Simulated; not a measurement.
# What a trial cell of Li2Os relaxes into

All numbers below come from DFT PBE, scalar-relativistic, plane waves, PAW. Cutoff 420 eV, Γ-centred k mesh, Gaussian smearing, no spin polarisation in the final step.

The start puts Li2Os on the ThSi2 structure type (I4_1/amd, No. 141), with Os in place of Th, Li in place of Si, at a guessed volume.

```xyz
6
Lattice="-1.7614 1.7614 6.1242 1.7614 -1.7614 6.1242 1.7614 1.7614 -6.1242" Properties=species:S:1:pos:R:3 pbc="T T T"
Li    0.0000    0.0000    5.1015
Li    1.7614    0.0000    2.0394
Li    1.7614    0.0000    4.0849
Li    0.0000    0.0000    7.1470
Os    0.0000    0.0000    0.0000
Os    0.0000    1.7614    3.0621
```

Cell and atoms relax at zero pressure; the relaxation can't lower the symmetry of the start. After a coarse first stage the cell is made exact in the group found at 0.06 Å.

Formation energies are uncorrected and refer to the elements' standard structures at the same level.

(1) Which crystal results?

(2) What are its volume, energy, density and gap?

Answers

(1) It keeps I4_1/amd (No. 141). The result has the ThSi2 structure. Conventional cell: a = 3.392 Å, c = 11.990 Å. Around Li lie 3 Li at 1.96–1.99 Å; around Os lie 12 Li at 2.59–2.63 Å.

```xyz
6
Lattice="-1.6959 1.6959 5.9952 1.6959 -1.6959 5.9952 1.6959 1.6959 -5.9952" Properties=species:S:1:pos:R:3 pbc="T T T"
Li    0.0000    0.0000    5.0136
Li    1.6959    0.0000    2.0160
Li    1.6959    0.0000    3.9793
Li    0.0000    0.0000    6.9769
Os    0.0000    0.0000    0.0000
Os    0.0000    1.6959    2.9976
```

(2) The volume per atom is 11.50 Å³, the density is 9.83 g/cm³ and the energy over the elements is 0.88 eV/atom. The gap on the 16×16×16 mesh is 0 eV (a metal).

The final run used a 16×16×16 mesh on its 6-atom cell and 0.10 eV smearing. For metals, differences of a few meV/atom aren't resolved. Spin–orbit coupling is left out. Symmetry constrained the relaxation, so the result can be a saddle point.

Cost: 3 runs of about 2.9 core-minutes in all, on Arm Neoverse V2 (shared hosts).